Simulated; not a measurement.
A run for the program: R-r2SCAN/def2-TZVPPD on H2O (SMILES O) with ghost functions, monomers drawn apart or pushed together. Files ending in .json are basis or fitting sets from the Basis Set Exchange.

Input:
```yaml
crystal:
  periodic: [false, false, false]
  atoms:
    - {symbol: O, position_ang: [0.04133241, 0.02045107, -0.11459284]}
    - {symbol: H, position_ang: [0.06208487, -0.06993120, 0.84396392]}
    - {symbol: H, position_ang: [-0.24688382, 0.92409894, -0.27728198]}
basis:
  gaussian:
    orbitals: def2-TZVPPD.json
    ghost_atoms:
      - {symbol: N, position_ang: [-0.01772997, -0.00663496, 2.94891427]}
      - {symbol: N, position_ang: [-0.03778170, -0.07969666, 4.03660790]}
hamiltonian:
  xc: {name: r2SCAN}
scf: {lower_state_search: off}
```

It printed:

```
WARN dft: RAYON_NUM_THREADS=1 ignored (pool sized by the plan → 1); use --threads N
Functional definition: r2SCAN
these checks for a lower state are left out or cut short: stability, starts, cluster_reference, orbital_swaps, neighbouring_geometries, increment
integrals: 0.04 GiB planned
656 factors; their error is unknown
mean field: 0.39 GiB planned
mean field evaluation 1: about -2074.8468 eV, gradient 5.5e1 eV
mean field evaluation 2: about -2060.5639 eV, gradient 1.0e2 eV
mean field evaluation 4: about -2079.6487 eV, gradient 8.5e-1 eV
mean field evaluation 8: about -2079.6451 eV, gradient 2.2e-1 eV
mean field -2079.64515285 eV, -76.4255497331 hartree, gradient 4.6e-6 eV, S^2 0.000000; 0 other end points of the search recorded, 0 dependent functions left out
reference -2079.64516663 eV, -76.4255502396 hartree; 5, 5 occupied and 143, 143 virtual orbitals, 656 factors
Total energy: -2079.64516663 eV, -76.4255502396 hartree
Checks for a lower state left out: stability, starts, cluster_reference, orbital_swaps, neighbouring_geometries, increment
```

The run converged.

Cost: about 1.2 core-seconds (a rough figure).
